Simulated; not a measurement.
Reaction: CH2F2 (SMILES FCF) → CHF2 (SMILES F[CH]F, doublet) + H (doublet) (the C-H bond breaks)
Each species at its own B3LYP-D3(BJ)/def2-TZVP minimum.

Total energies in hartree. Open shells are spin-unrestricted; no spin-orbit coupling. Cores are frozen in correlated methods. No relativity. For partners of very few electrons the exact lower level stands in for a higher one.

```csv
species,HF/cc-pVTZ,CCSD(T)/cc-pVTZ,HF/cc-pVQZ,CCSD(T)/cc-pVQZ,CCSD(T)/cc-pVDZ,CCSDT(Q)/cc-pVDZ
"1: CH2F2 (difluoromethane, SMILES FCF)",-237.99426,-238.69921,-238.01390,-238.77622,-238.45005,-238.45157
"2: CHF2 (SMILES F[CH]F, doublet)",-237.36012,-238.02815,-237.37981,-238.10338,-237.78610,-237.78775
3: H (doublet),-0.49981,-0.49981,-0.49995,-0.49995,-0.49928,-0.49928
```

Problem. Work out the bond dissociation energy (enthalpy at 298 K, B3LYP-D3(BJ) rigid-rotor harmonic-oscillator terms) in kcal/mol: take Hartree-Fock from cc-pVQZ, extrapolate the CCSD(T) correlation energy as X^-3 (X = 3, 4), and add CCSDT(Q) - CCSD(T) in cc-pVDZ. The further terms named in the bracket sum to -0.01131 hartree. 1 hartree = 627.51 kcal/mol.

Solution. 
Species 1: correlation (64·(-0.76232) - 27·(-0.70495))/37 = -0.80418; step -0.00152; E1 = -238.01390 + (-0.80418) + (-0.00152) = -238.81960
Species 2: correlation (64·(-0.72357) - 27·(-0.66803))/37 = -0.76410; step -0.00165; E2 = -237.37981 + (-0.76410) + (-0.00165) = -238.14556
Species 3: correlation (64·(0.00000) - 27·(0.00000))/37 = 0.00000; step +0.00000; E3 = -0.49995 + (0.00000) + (+0.00000) = -0.49995
-1·E1 +1·E2 +1·E3 -0.01131 = 0.16278 hartree = 102.1 kcal/mol.
